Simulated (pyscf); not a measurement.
Thermochemistry of product channels of `[OH][Hf]([OH])([OH])[Cl]` on the singlet surface, in kJ/mol, from ωB97M-D3(BJ)/def2-TZVP energies (ideal gas, 1 atm, RRHO with modes under 100 cm⁻¹ raised to 100, one conformer, R ln 2 for chiral ones without a mode under 150 cm⁻¹). Single points on ωB97X-D3(BJ)/def2-SVP structures (PySCF, gas phase).

```
products                         ΔE  ΔH(298 K)  ΔG(298 K)  ΔG(600 K)
------------------------------  ---  ---------  ---------  ---------
`[O]=[Hf]([OH])[OH]` + `[ClH]`  [?]     +371.4     +331.6     +293.1
`[OH2]` + `[O]=[Hf]([OH])[Cl]`  [?]     +337.5     +296.3     +257.1
```

Complete the blanks.


- `[O]=[Hf]([OH])[OH]` + `[ClH]`, ΔE: +380.7
- `[OH2]` + `[O]=[Hf]([OH])[Cl]`, ΔE: +338.8

These are energies of the channels, which say nothing of barriers. Elements past Kr carry the def2 core potentials, without spin-orbit coupling.
